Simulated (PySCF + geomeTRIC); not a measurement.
Species: C2H4O2, SMILES `CC(=O)O` (O–C–O–H torsion 0°) (charge 0, multiplicity 1).

Q: Give a relaxed geometry from PBE-D3(BJ)/def2-TZVPD run with PySCF + geomeTRIC.

A: Several could match; the one computed here: the end point of this relaxation, one of several conformers (outside a Z-matrix the atoms follow the SMILES, hydrogens last).
Z-matrix (Å, degrees):
```
C
O 1 1.2138
O 1 1.3669 2 122.43
H 3 0.9801 1 105.71 2 0.02
C 1 1.5038 2 126.21 3 179.99
H 5 1.0937 1 109.61 2 0.13
H 5 1.0990 6 110.10 1 -121.07
H 5 1.0990 6 110.08 7 -117.89
```
